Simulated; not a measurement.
# Elastic constant C11 of fluorite CdF2 at several levels of theory

No measured value is used here.

| level (code) | value (GPa) | cell (Å³/atom) |
|---|---|---|
| LDA | 205 | 12.39 |
| PBE | 164 | 13.72 |
| PBEsol | 183 | 13.00 |
| r²SCAN | 191 | 13.03 |

Each level is taken at its own relaxed cell. Cutoffs differ between the levels. The program's density-functional and Hartree–Fock values are scalar-relativistic unless marked +SOC, with PAW data made under PBE.

The program is an electronic-structure code.
